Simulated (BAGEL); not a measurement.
**B3LYP/cc-pVDZ (density fitting with qzvpp-jkfit) run of C2H4O2 (SMILES C=C(O)O)**

Aim: the energy change on altering one bond length of C2H4O2 at B3LYP/cc-pVDZ (density fitting with qzvpp-jkfit), from 2 runs. 

The calculation is run with BAGEL 1.2.2.

## 1. The structure to begin with

The species is C2H4O2 (8 atoms), meant as a singlet with charge 0. SMILES: `C=C(O)O`. The shape is that of a PBE0-D4/def2-TZVP optimisation. This is one conformer, not always the lowest.

Bond lengths: C1–C2 1.330 Å, C2–O3 1.339 Å, C2–O4 1.354 Å, C1–H5 1.079 Å, C1–H6 1.080 Å, O3–H7 0.963 Å, O4–H8 0.961 Å. Angles: C1–C2–O3 123.4°, C1–C2–O4 126.2°, O3–C2–O4 110.4°, C2–C1–H5 119.9°, C2–C1–H6 120.8°, C2–O3–H7 108.1°, C2–O4–H8 109.2°, H5–C1–H6 119.3°.

## 2. A single-point energy at B3LYP/cc-pVDZ (density fitting with qzvpp-jkfit)

Contents of dft.json:

```json
{ "bagel" : [

{
  "title" : "molecule",
  "basis" : "cc-pvdz.json",
  "df_basis" : "qzvpp-jkfit",
  "angstrom" : "true",
  "geometry" : [
    { "atom" : "C", "xyz" : [   -0.861900,    0.309200,   -0.656600 ] },
    { "atom" : "C", "xyz" : [    0.226400,    0.062700,    0.067600 ] },
    { "atom" : "O", "xyz" : [    1.269600,    0.899800,    0.139400 ] },
    { "atom" : "O", "xyz" : [    0.450100,   -1.036800,    0.824600 ] },
    { "atom" : "H", "xyz" : [   -0.934000,    1.223000,   -1.225100 ] },
    { "atom" : "H", "xyz" : [   -1.679700,   -0.396100,   -0.683800 ] },
    { "atom" : "H", "xyz" : [    1.929700,    0.505200,    0.718800 ] },
    { "atom" : "H", "xyz" : [   -0.308000,   -1.624300,    0.759300 ] }
  ]
},
{ "title" : "ks", "xc_func" : "b3lyp" },
{ "title" : "print", "file" : "orbitals.molden", "orbitals" : "true" }

]}
```

The basis set cc-pVDZ is read from a file made from the Basis Set Exchange's data (not shown).

The run is started by

```bash
$ BAGEL_NUM_THREADS=1 BAGEL dft.json > dft.out
```

The program printed:

```text
* using 1 threads per process

  ===============================================================
  ===============================================================

  *** Geometry ***

  { "atom" : "C", "xyz" : [     -1.628755,      0.584303,     -1.240794 ] },
  { "atom" : "C", "xyz" : [      0.427834,      0.118486,      0.127745 ] },
  { "atom" : "O", "xyz" : [      2.399196,      1.700376,      0.263428 ] },
  { "atom" : "O", "xyz" : [      0.850566,     -1.959268,      1.558268 ] },
  { "atom" : "H", "xyz" : [     -1.765004,      2.311135,     -2.315103 ] },
  { "atom" : "H", "xyz" : [     -3.174173,     -0.748521,     -1.292195 ] },
  { "atom" : "H", "xyz" : [      3.646605,      0.954690,      1.358335 ] },
  { "atom" : "H", "xyz" : [     -0.582036,     -3.069482,      1.434869 ] },

  Number of auxiliary basis functions:      376

  Since a DF basis is specified, we compute 2- and 3-index integrals:
    o Being stored without compression. Storage requirement is 0.017 GB

  Number of basis functions:       76
  Number of electrons      :       32

    * METHOD: MOLECULE                             0.16

  *** Kohn-Sham DFT ***

    * Removing 14321 points whose weight is below 1.00e-10
    * Grid points: 104927

  === Nuclear Repulsion ===
   122.3886022598

       - DIIS with orbital gradients will be used.

  === KS iteration (b3lyp / cc-pvdz.json) ===
      0       -197.46072202          0.12052489           0.39
      1       -147.23777903          0.24199314           0.44
      2       -195.47281218          0.15872588           0.38
      3       -219.32542306          0.15068213           0.42
      4       -227.04596853          0.07352708           0.46
      5       -227.35425911          0.06667519           0.42
      6       -228.42623010          0.03844872           0.43
      7       -228.96346853          0.01410852           0.39
      8       -229.01028749          0.01045189           0.43
      9       -229.05180913          0.00199511           0.47
     10       -229.05343609          0.00031573           0.48
     11       -229.05346857          0.00013059           0.46
     12       -229.05347657          0.00002532           0.47
     13       -229.05347683          0.00000375           0.47
     14       -229.05347684          0.00000270           0.45
     15       -229.05347684          0.00000038           0.44
     16       -229.05347684          0.00000018           0.47
     17       -229.05347684          0.00000007           0.44
     18       -229.05347684          0.00000003           0.46
     19       -229.05347684          0.00000001           0.46
    * SCF iteration converged.

    * Permanent dipole moment:
           (   -0.044680,     0.640358,    -0.393390) a.u.

    * METHOD: KS                                   9.53

    * METHOD: PRINT                                0.01

  ===============================================================
```

Wall time 11 s (1 thread of Intel Xeon Platinum 8488C (Sapphire Rapids), shared host); peak memory 0.36 GiB.

## 3. The distorted shape

Contents of dft.json:

```json
{ "bagel" : [

{
  "title" : "molecule",
  "basis" : "cc-pvdz.json",
  "df_basis" : "qzvpp-jkfit",
  "angstrom" : true,
  "geometry" : [
    { "atom" : "C", "xyz" : [   -2.167861,    0.605000,   -1.525640 ] },
    { "atom" : "C", "xyz" : [    0.226400,    0.062700,    0.067600 ] },
    { "atom" : "O", "xyz" : [    1.269600,    0.899800,    0.139400 ] },
    { "atom" : "O", "xyz" : [    0.450100,   -1.036800,    0.824600 ] },
    { "atom" : "H", "xyz" : [   -2.239961,    1.518800,   -2.094140 ] },
    { "atom" : "H", "xyz" : [   -2.985661,   -0.100300,   -1.552840 ] },
    { "atom" : "H", "xyz" : [    1.929700,    0.505200,    0.718800 ] },
    { "atom" : "H", "xyz" : [   -0.308000,   -1.624300,    0.759300 ] }
  ]
},
{
  "title" : "ks",
  "xc_func" : "b3lyp",
  "charge" : 0
},
{
  "title" : "print",
  "file" : "orbitals.molden",
  "orbitals" : true
}

]}
```

The basis set cc-pVDZ is read from a file made from the Basis Set Exchange's data (not shown).

The run is started by

```bash
$ BAGEL_NUM_THREADS=1 BAGEL dft.json > dft.out
```

The program printed:

```text
* using 1 threads per process

  ===============================================================
  ===============================================================

  *** Geometry ***

  { "atom" : "C", "xyz" : [     -4.096664,      1.143284,     -2.883042 ] },
  { "atom" : "C", "xyz" : [      0.427834,      0.118486,      0.127745 ] },
  { "atom" : "O", "xyz" : [      2.399196,      1.700376,      0.263428 ] },
  { "atom" : "O", "xyz" : [      0.850566,     -1.959268,      1.558268 ] },
  { "atom" : "H", "xyz" : [     -4.232913,      2.870116,     -3.957351 ] },
  { "atom" : "H", "xyz" : [     -5.642082,     -0.189540,     -2.934442 ] },
  { "atom" : "H", "xyz" : [      3.646605,      0.954690,      1.358335 ] },
  { "atom" : "H", "xyz" : [     -0.582036,     -3.069482,      1.434869 ] },

  Number of auxiliary basis functions:      376

  Since a DF basis is specified, we compute 2- and 3-index integrals:
    o Being stored without compression. Storage requirement is 0.017 GB

  Number of basis functions:       76
  Number of electrons      :       32

    * METHOD: MOLECULE                             0.18

  *** Kohn-Sham DFT ***

    * Removing 12137 points whose weight is below 1.00e-10
    * Grid points: 107111

  === Nuclear Repulsion ===
   102.1490969235

       - DIIS with orbital gradients will be used.

  === KS iteration (b3lyp / cc-pvdz.json) ===
      0       -191.59290854          0.10656336           0.46
      1       -110.30676549          0.11090868           0.69
      2       -155.57237967          0.15228438           0.51
      3       -204.10010181          0.10897530           0.48
      4       -209.77029969          0.09730332           0.45
      5       -213.06361731          0.07321558           0.47
      6       -222.06837140          0.05856048           0.38
      7       -121.52685813          0.13610025           0.38
      8       -213.14936334          0.10179321           0.41
      9       -227.38983039          0.04026026           0.47
     10       -226.26685154          0.06785797           0.42
     11       -228.31073230          0.03340551           0.41
     12       -227.04068068          0.03689088           0.40
     13       -228.30993973          0.02615176           0.45
     14       -228.36367419          0.02450796           0.48
     15       -228.24198898          0.02801125           0.41
     16       -228.25756432          0.02776527           0.49
     17       -228.45915919          0.02184213           0.48
     18       -228.71616204          0.00830405           0.40
     19       -228.74465050          0.00372521           0.48
     20       -228.75333887          0.00137624           0.51
     21       -228.75420135          0.00033781           0.45
     22       -228.75428668          0.00014372           0.37
     23       -228.75430828          0.00008015           0.38
     24       -228.75433095          0.00009707           0.42
     25       -228.75429923          0.00004966           0.43
     26       -228.75429182          0.00004417           0.43
     27       -228.75429233          0.00000849           0.39
     28       -228.75429244          0.00000728           0.47
     29       -228.75429247          0.00000338           0.38
     30       -228.75429248          0.00000143           0.40
     31       -228.75429249          0.00000161           0.43
     32       -228.75429249          0.00000190           0.51
     33       -228.75429248          0.00000090           0.49
     34       -228.75429248          0.00000042           0.50
     35       -228.75429248          0.00000015           0.51
     36       -228.75429248          0.00000012           0.44
     37       -228.75429248          0.00000006           0.40
     38       -228.75429248          0.00000003           0.39
     39       -228.75429248          0.00000002           0.44
     40       -228.75429248          0.00000002           0.40
     41       -228.75429248          0.00000001           0.43
    * SCF iteration converged.

    * Permanent dipole moment:
           (   -0.951204,     0.900514,    -1.027821) a.u.

    * METHOD: KS                                  19.56

    * METHOD: PRINT                                0.01

  ===============================================================
```

It took 21 s on 1 thread of Intel Xeon Platinum 8488C (Sapphire Rapids), shared host; peak memory 0.36 GiB.

## 4. Summary of results

Level: B3LYP/cc-pVDZ (density fitting with qzvpp-jkfit).

```
                                                         quantity          value
                                        first shape: total energy  -229.05348 Eh
                                       first shape: dipole moment         1.91 D
                                         first shape: HOMO energy       -5.76 eV
                                         first shape: LUMO energy        1.02 eV
                                       first shape: HOMO–LUMO gap        6.77 eV
                                    distorted shape: total energy  -228.75429 Eh
                                   distorted shape: dipole moment         4.23 D
                                     distorted shape: HOMO energy       -3.72 eV
                                     distorted shape: LUMO energy       -3.24 eV
                                   distorted shape: HOMO–LUMO gap        0.48 eV
energy change with the C1–C2 bond stretched from 1.330 to 2.927 Å       8.141 eV
```

What this shows: One bond (distorted shape) is far stretched, which a spin-restricted single reference describes badly; a broken-symmetry solution may lie lower. With the C1–C2 bond stretched from 1.330 to 2.927 Å the energy rises by 8.14 eV (786 kJ/mol). The first shape isn't relaxed at this level, so the change isn't measured from a minimum. A restricted reference can't describe the breaking bond well at this length.
